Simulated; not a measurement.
Surface energy of relaxed, unreconstructed slabs of bcc K (J/m²), each level at its own lattice constant:

```
face   atoms in the slab   LDA   PBE  PBEsol
-----  -----------------  ----  ----  ------
(100)                  6  0.14  0.11    0.13
(110)                  4  0.13  0.11    0.12
(111)                 12  0.16  0.13    0.15
(211)                  6  0.14  0.12       ?
```

Problem. Estimate the withheld value from the ratio of PBEsol and PBE on the other faces.

Solution. Ratios: (100) 1.182, (110) 1.091, (111) 1.154; mean 1.142. For the (211) face: 0.12 × 1.142 = 0.14 J/m². The run gives 0.13 J/m². The scatter of the ratios and the gap between estimate and run come from rounding the surface energies to two decimals, not from a real difference between the faces.

The program's density-functional and Hartree–Fock values are scalar-relativistic unless marked +SOC, with PAW data made under PBE.

The program is a code for electronic structure.
